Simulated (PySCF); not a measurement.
C₄H₄O₂.
Bonds: O1–C2 (double), C2–O3, O3–C4, C4–C5 (double), C5–C6, C4–C6. Hydrogens: H7 on C2; H8 on C5; H9, H10 on C6.

The geometry is computed with GFN2-xTB (gas phase).

Task: What internal coordinates does the optimisation give?

Result: 
| bond | length (Å) | order |
| --- | --- | --- |
| O1=C2 | 1.191 | double |
| C2–O3 | 1.340 | single |
| O3–C4 | 1.346 | single |
| C4=C5 | 1.299 | double |
| C5–C6 | 1.518 | single |
| C4–C6 | 1.489 | single |
| C2–H7 | 1.102 | single |
| C5–H8 | 1.060 | single |
| C6–H9, C6–H10 | 1.084 | single |

Bonds in one row agree within 0.01 Å and their mean is given. Orders are formal, as drawn. A selection of angles:
| angle | degrees |
| --- | --- |
| O1–C2–O3 | 126.7 |
| O1–C2–H7 | 125.5 |
| O3–C2–H7 | 107.8 |
| C2–O3–C4 | 118.5 |
| O3–C4–C5 | 152.2 |
| O3–C4–C6 | 142.2 |
| C5–C4–C6 | 65.6 |
| C4–C5–C6 | 63.2 |
| C4–C5–H8 | 151.1 |
| C6–C5–H8 | 145.6 |
| C5–C6–H9 | 119.7 |
| C4–C6–C5 | 51.2 |
| C4–C6–H9 | 119.6 |
| H9–C6–H10 | 113.5 |

Dihedral angles: O1–C2–O3–C4 0° (synperiplanar); C2–O3–C4–C5 0° (synperiplanar); O3–C4–C5–C6 180° (antiperiplanar); O3–C4–C6–C5 180° (antiperiplanar).

The C–O distances run from 1.191 Å (O1=C2, drawn double) to 1.346 Å (O3–C4, drawn single), a spread of 0.155 Å. Of the pairs four or more bonds apart, O1···C5 is among the closest relative to their van der Waals radii: 3.11 Å, 97 % of the sum of Bondi's values. The 6 heavy atoms lie in one plane (0.002 Å rms). The 3-membered ring C4–C5–C6 has internal angles of 51.2° to 65.6°. The C–C distances run from 1.299 Å (C4=C5, drawn double) to 1.518 Å (C5–C6, drawn single), a spread of 0.219 Å.

Point group: Cs (tolerance 0.08 Å). Not checked by GFN2-xTB frequencies. The numbers are those of one conformer.

The TDDFT wB97X-D/def2-SVPD run behind this (10 atoms in its input) took 32 s of wall time on one thread of Intel Xeon at 2.7 GHz, with a peak memory of 0.67 GiB. The host was shared with other jobs, which can slow a run.
